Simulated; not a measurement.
Input (B3LYP-D3(BJ)/def2-TZVP):

Input:
```yaml
crystal:
  periodic: [false, false, false]
  atoms:
    - {symbol: C, position_ang: [-0.17477883, -0.27783565, 0.86535120]}
    - {symbol: N, position_ang: [-0.16679876, 0.92085037, 0.18643376]}
    - {symbol: C, position_ang: [-0.22522185, -0.31093642, -0.59393757]}
    - {symbol: H, position_ang: [0.64560745, 1.52917057, 0.15349471]}
    - {symbol: H, position_ang: [-1.16989897, -0.48539133, -1.09286001]}
    - {symbol: H, position_ang: [0.54096765, -0.65332529, 1.56970104]}
    - {symbol: H, position_ang: [0.64668768, -0.61203444, -1.17166638]}
basis:
  gaussian:
    orbitals: def2-TZVP
hamiltonian:
  xc: b3lyp
  dispersion: d3bj
magnetization: {spin_polarized: true, initial_magnetization: 1}
relax: {f_tol: 0.002, max_steps: 150}
```

Output:

```
Functional definition: B3LYP
integrals: 0.03 GiB planned
691 factors; their error is unknown
mean field: 0.40 GiB planned
mean field evaluation 1: about -3620.9022 eV, gradient 3.8e1 eV
mean field evaluation 2: about -3615.0536 eV, gradient 5.2e1 eV
mean field evaluation 4: about -3627.2588 eV, gradient 4.0e0 eV
mean field evaluation 8: about -3627.3095 eV, gradient 7.5e-2 eV
mean field evaluation 16: about -3627.3095 eV, gradient 1.7e-5 eV
mean field -3627.30954192 eV, -133.3011669869 hartree, gradient 1.7e-5 eV, S^2 0.753439; 0 other end points of the search recorded, 0 dependent functions left out
the calculation of the forces begins
reference -3627.30974927 eV, -133.3011746070 hartree; 12, 11 occupied and 105, 106 virtual orbitals, 691 factors
relax step   1: F+E_penalty+E_count = -3627.46488866 eV  Δ(F+E_penalty+E_count) = +0.000e0 eV  max|allowed force component| = 7.096e-1 eV/Å  Δτ_max = 0.0000 Å  (30 SCF iters, accepted)
these checks for a lower state are left out or cut short: starts, cluster_reference, orbital_swaps, neighbouring_geometries, increment
integrals: 0.03 GiB planned
691 factors; their error is unknown
mean field: 0.40 GiB planned
mean field -3627.32363487 eV, -133.3016848932 hartree, gradient 1.3e-5 eV, S^2 0.753408; 0 other end points of the search recorded, 0 dependent functions left out
the calculation of the forces begins
reference -3627.32384219 eV, -133.3016925122 hartree; 12, 11 occupied and 105, 106 virtual orbitals, 691 factors
relax step   2: F+E_penalty+E_count = -3627.47900291 eV  Δ(F+E_penalty+E_count) = -1.411e-2 eV  max|allowed force component| = 4.972e-1 eV/Å  Δτ_max = 0.0156 Å  (33 SCF iters, accepted)
these checks for a lower state are left out or cut short: starts, cluster_reference, orbital_swaps, neighbouring_geometries, increment
integrals: 0.03 GiB planned
691 factors; their error is unknown
mean field: 0.40 GiB planned
mean field -3627.33657139 eV, -133.3021603017 hartree, gradient 2.7e-5 eV, S^2 0.753336; 0 other end points of the search recorded, 0 dependent functions left out
the calculation of the forces begins
reference -3627.33677806 eV, -133.3021678964 hartree; 12, 11 occupied and 105, 106 virtual orbitals, 691 factors
relax step   3: F+E_penalty+E_count = -3627.49219563 eV  Δ(F+E_penalty+E_count) = -1.319e-2 eV  max|allowed force component| = 9.820e-2 eV/Å  Δτ_max = 0.0435 Å  (34 SCF iters, accepted)
these checks for a lower state are left out or cut short: starts, cluster_reference, orbital_swaps, neighbouring_geometries, increment
integrals: 0.03 GiB planned
691 factors; their error is unknown
mean field: 0.40 GiB planned
mean field evaluation 32: about -3627.3517 eV, gradient 5.8e-1 eV
mean field -3627.33755160 eV, -133.3021963236 hartree, gradient 1.5e-5 eV, S^2 0.753319; 0 other end points of the search recorded, 0 dependent functions left out
the calculation of the forces begins
reference -3627.33775790 eV, -133.3022039049 hartree; 12, 11 occupied and 105, 106 virtual orbitals, 691 factors
relax step   4: F+E_penalty+E_count = -3627.49322902 eV  Δ(F+E_penalty+E_count) = -1.033e-3 eV  max|allowed force component| = 7.095e-2 eV/Å  Δτ_max = 0.0090 Å  (34 SCF iters, accepted)
these checks for a lower state are left out or cut short: starts, cluster_reference, orbital_swaps, neighbouring_geometries, increment
integrals: 0.03 GiB planned
691 factors; their error is unknown
mean field: 0.40 GiB planned
mean field -3627.33786417 eV, -133.3022078103 hartree, gradient 1.7e-5 eV, S^2 0.753319; 0 other end points of the search recorded, 0 dependent functions left out
the calculation of the forces begins
reference -3627.33807032 eV, -133.3022153861 hartree; 12, 11 occupied and 105, 106 virtual orbitals, 691 factors
relax step   5: F+E_penalty+E_count = -3627.49354501 eV  Δ(F+E_penalty+E_count) = -3.160e-4 eV  max|allowed force component| = 2.496e-2 eV/Å  Δτ_max = 0.0075 Å  (34 SCF iters, accepted)
these checks for a lower state are left out or cut short: starts, cluster_reference, orbital_swaps, neighbouring_geometries, increment
integrals: 0.03 GiB planned
691 factors; their error is unknown
mean field: 0.40 GiB planned
mean field -3627.33787899 eV, -133.3022083551 hartree, gradient 1.7e-5 eV, S^2 0.753321; 0 other end points of the search recorded, 0 dependent functions left out
the calculation of the forces begins
reference -3627.33808518 eV, -133.3022159322 hartree; 12, 11 occupied and 105, 106 virtual orbitals, 691 factors
relax step   6: F+E_penalty+E_count = -3627.49356548 eV  Δ(F+E_penalty+E_count) = -2.047e-5 eV  max|allowed force component| = 7.179e-3 eV/Å  Δτ_max = 0.0021 Å  (34 SCF iters, accepted)
these checks for a lower state are left out or cut short: starts, cluster_reference, orbital_swaps, neighbouring_geometries, increment
integrals: 0.03 GiB planned
691 factors; their error is unknown
mean field: 0.40 GiB planned
mean field -3627.33789329 eV, -133.3022088804 hartree, gradient 1.7e-5 eV, S^2 0.753322; 0 other end points of the search recorded, 0 dependent functions left out
the calculation of the forces begins
reference -3627.33809947 eV, -133.3022164573 hartree; 12, 11 occupied and 105, 106 virtual orbitals, 691 factors
relax step   7: F+E_penalty+E_count = -3627.49357033 eV  Δ(F+E_penalty+E_count) = -4.844e-6 eV  max|allowed force component| = 4.069e-3 eV/Å  Δτ_max = 0.0009 Å  (34 SCF iters, accepted)
these checks for a lower state are left out or cut short: starts, cluster_reference, orbital_swaps, neighbouring_geometries, increment
integrals: 0.03 GiB planned
691 factors; their error is unknown
mean field: 0.40 GiB planned
mean field evaluation 64: about -3627.3379 eV, gradient 7.4e-3 eV
mean field -3627.33789243 eV, -133.3022088489 hartree, gradient 1.7e-5 eV, S^2 0.753322; 0 other end points of the search recorded, 0 dependent functions left out
the calculation of the forces begins
reference -3627.33809861 eV, -133.3022164260 hartree; 12, 11 occupied and 105, 106 virtual orbitals, 691 factors
relax step   8: F+E_penalty+E_count = -3627.49357145 eV  Δ(F+E_penalty+E_count) = -1.125e-6 eV  max|allowed force component| = 4.049e-3 eV/Å  Δτ_max = 0.0008 Å  (34 SCF iters, accepted)
these checks for a lower state are left out or cut short: starts, cluster_reference, orbital_swaps, neighbouring_geometries, increment
integrals: 0.03 GiB planned
691 factors; their error is unknown
mean field: 0.40 GiB planned
mean field -3627.33789374 eV, -133.3022088970 hartree, gradient 1.7e-5 eV, S^2 0.753322; 0 other end points of the search recorded, 0 dependent functions left out
the calculation of the forces begins
reference -3627.33809992 eV, -133.3022164740 hartree; 12, 11 occupied and 105, 106 virtual orbitals, 691 factors
relax step   9: F+E_penalty+E_count = -3627.49357230 eV  Δ(F+E_penalty+E_count) = -8.463e-7 eV  max|allowed force component| = 3.730e-4 eV/Å  Δτ_max = 0.0003 Å  (34 SCF iters, accepted)
integrals: 0.03 GiB planned
691 factors; their error is unknown
mean field: 0.40 GiB planned
mean field evaluation 96: about -3627.3379 eV, gradient 4.7e-5 eV
mean field -3627.33789374 eV, -133.3022088970 hartree, gradient 1.7e-5 eV, S^2 0.753322; 1 other end points of the search recorded, 0 dependent functions left out
the calculation of the forces begins
reference -3627.33809992 eV, -133.3022164740 hartree; 12, 11 occupied and 105, 106 virtual orbitals, 691 factors
Total energy: -3627.49377848 eV, -133.3079375555 hartree
Atom 0 at    -0.185862    -0.273917     0.863378 Å, force     0.000109    -0.000077     0.000205 eV/Å
Atom 1 at    -0.200876     0.944905     0.194241 Å, force    -0.000373    -0.000266    -0.000324 eV/Å
Atom 2 at    -0.237289    -0.314476    -0.596967 Å, force     0.000012     0.000373     0.000261 eV/Å
Atom 3 at     0.669603     1.469729     0.167317 Å, force     0.000231    -0.000007    -0.000038 eV/Å
Atom 4 at    -1.172890    -0.492223    -1.113381 Å, force    -0.000037     0.000014    -0.000071 eV/Å
Atom 5 at     0.570648    -0.624777     1.553181 Å, force    -0.000009    -0.000048    -0.000044 eV/Å
Atom 6 at     0.653232    -0.598743    -1.151253 Å, force     0.000066     0.000010     0.000012 eV/Å
Dipole moment:     0.395568    -0.060241    -0.126064 e Å
```

It need not be the lowest isomer of its formula.
